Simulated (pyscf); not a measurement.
`[Cl][GeH2][Cl]` + `[H]` [doublet] → `[Cl][GeH][Cl]` [doublet] + `[H][H]`, a hydrogen abstraction (doublet surface; Ge–H broken, H–H formed). Optimised with ωB97X-D3(BJ)/def2-SVP in PySCF. Energies in kcal/mol from the separated reactants.

Small-basis levels: PySCF, no dispersion term, spherical d functions. Open shells are spin-unrestricted. 

### Question
In single points MP2/6-31G*+LANL2DZ puts the saddle at 6.6 kcal/mol and the reaction energy at -19.2 kcal/mol. Should these be trusted to within a few kcal/mol? Compare with ωB97M-D3(BJ)/def2-TZVP.

### Answer
ωB97M-D3(BJ)/def2-TZVP gives ΔE‡ = 2.9 kcal/mol and ΔE = -23.0 kcal/mol. MP2/6-31G*+LANL2DZ lies 3.7 kcal/mol over it in the barrier and 3.9 kcal/mol over it in the reaction energy, so on this step the two levels disagree by more than 3.0 kcal/mol, and the MP2 values shouldn't be trusted that closely without a further check. ωB97M-D3(BJ)/def2-TZVP has limits of its own, so the gap doesn't show how much of it is MP2's error. This is the saddle that the search found; another between the same sides may lie lower. The angle at the transferred H is 178°. In the def2 sets elements up to Kr have no core potential.
